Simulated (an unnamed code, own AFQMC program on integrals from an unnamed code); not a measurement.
CH4AlFS, singlet: energetics from AFQMC and coupled cluster

```yaml
atoms:
  - { symbol: C, position_ang: [-0.1457, 1.3582, -0.1836] }
  - { symbol: Al, position_ang: [0.3244, -0.4962, 0.1050] }
  - { symbol: F, position_ang: [1.9003, -0.9409, 0.4312] }
  - { symbol: S, position_ang: [-1.1144, -2.1322, 0.0294] }
  - { symbol: H, position_ang: [-1.2287, 1.4959, -0.3256] }
  - { symbol: H, position_ang: [0.1704, 1.9792, 0.6703] }
  - { symbol: H, position_ang: [0.3675, 1.7537, -1.0755] }
  - { symbol: H, position_ang: [-0.1816, -3.0748, 0.2931] }
```

Geometry: a PBE0/def2-SVP stationary point, not shown to be a minimum. Basis def2-TZVP. Only valence electrons are correlated. Integrals, coupled cluster, full CI and functionals: unnamed code; the random walks run on the same integrals in our own AFQMC program. ph-AFQMC/CISD is guided by a CISD state made of CCSD amplitudes; releasing the constraint for a short imaginary time cuts its bias at the price of noise, slowly where states lie close. Uncertainties: one standard error, sampling alone.

Best estimates are CCSD(T) at the basis-set limit (def2-TZVPP/QZVPP) plus the step from CCSD(T) to the highest rung at hand in def2-TZVP, named in the table (released AFQMC can keep some 10 meV of bias). Fragments are relaxed and keep their bonds. No zero-point, core-correlation or spin–orbit terms. Other levels are in def2-TZVP; a dash marks a level that is missing or breaks spin symmetry for a member.

Cautions: CH₄AlFS (singlet): the released value is read at 0.90 1/Eh with a noise of 16 meV, more than in the cases checked (meV from the phaseless value at times in 1/Eh: -2 ± 12 at 0.21, 0 ± 13 at 0.42, -8 ± 15 at 0.63, 12 ± 16 at 0.90); CH₃AlF (doublet): the released value is read at 0.99 1/Eh with a noise of 12 meV, more than in the cases checked, later times being too noisy (meV from the phaseless value at times in 1/Eh: 0 ± 7 at 0.24, 1 ± 7 at 0.51, -4 ± 12 at 0.99, -18 ± 15 at 1.50); AlHSF (doublet): the released value is read at 1.50 1/Eh with a noise of 11 meV, more than in the cases checked (meV from the phaseless value at times in 1/Eh: -10 ± 7 at 0.24, -7 ± 6 at 0.51, -13 ± 7 at 0.99, -10 ± 11 at 1.50); CH₄AlFS⁺ (doublet): the released value is read at 0.63 1/Eh with a noise of 15 meV, more than in the cases checked, later times being too noisy (meV from the phaseless value at times in 1/Eh: 6 ± 24 at 0.21, 16 ± 22 at 0.42, 22 ± 15 at 0.63, 2 ± 35 at 0.90).

| process | r2SCAN (eV) |
| --- | --- |
| Al2–S4 → CH3AlF (doublet) + HS (doublet) | 4.15 |
| Al2–C1 → AlHSF (doublet; F–Al–SH) + CH3 (doublet) | 3.46 |
| to charge +1, doublet (vertical) | 10.11 |
| to free atoms | 29.97 |

**Question.** From these values, estimate the best estimates.

**Answer.** 
| process | best estimate (eV) | highest rung |
| --- | --- | --- |
| Al2–S4 → CH3AlF (doublet) + HS (doublet) | 4.33 ± 0.02 | released AFQMC |
| Al2–C1 → AlHSF (doublet; F–Al–SH) + CH3 (doublet) | 3.76 ± 0.02 | released AFQMC |
| to charge +1, doublet (vertical) | 10.41 ± 0.02 | released AFQMC |
| to free atoms | 30.03 ± 0.02 | released AFQMC |

Errors against the best estimates in eV, in the same order:

| level | error, 1 | error, 2 | error, 3 | error, 4 |
| --- | --- | --- | --- | --- |
| MP2 | -0.02 | 0.00 | -0.17 | -0.66 |
| CCSD(T) | -0.15 | -0.09 | -0.23 | -1.20 |
| ph-AFQMC/CISD | -0.13 ± 0.01 | -0.08 ± 0.01 | -0.22 ± 0.02 | -1.16 ± 0.01 |
| CCSD(T)/CBS | 0.01 | 0.01 | -0.01 | 0.00 |
| PBE | -0.22 | -0.20 | -0.44 | -0.07 |
| r2SCAN | -0.18 | -0.30 | -0.30 | -0.06 |
| PBE0 | -0.20 | -0.19 | -0.21 | -0.48 |
| B3LYP | -0.34 | -0.27 | -0.21 | -0.59 |
| wB97M-V | 0.03 | 0.09 | -0.15 | -0.08 |
| B2PLYP | -0.21 | -0.16 | -0.23 | -0.64 |

Cost at the first geometry (cards were shared with other jobs): PBE0/def2-TZVP, 5.5 s on 1 thread of AMD EPYC 7R13 Processor (Zen 3) (shared host); RCCSD(T)/def2-TZVP, 4.4 s on 1 × NVIDIA H100 80GB HBM3 with 1 thread of AMD EPYC 7R13 Processor (Zen 3), with other jobs on the host; CCSD(T)/def2-QZVPP, 11 s on 1 × NVIDIA H100 80GB HBM3 with 1 thread of AMD EPYC 7R13 Processor (Zen 3) (shared host).

Best estimates are given only where the step beyond CCSD(T) is under 0.3 eV and no member's determinant is very poor (T1 over 0.05, or 0.07 for open shells, ⟨S²⟩ too high by 0.3, two states mixed), so the hardest cases are missing from such tables.

The functionals ran in a triple-zeta set and keep a basis error of their own, a few kJ/mol for each bond in atomization energies and more for double hybrids, so close places among them and the extrapolated levels can swap.

Each member of a difference takes its own highest rung, so a best estimate needn't equal the limit plus the step of one row. Released energies are given only where the last usable release times agree within the noise; a slower fall can still hide under it.
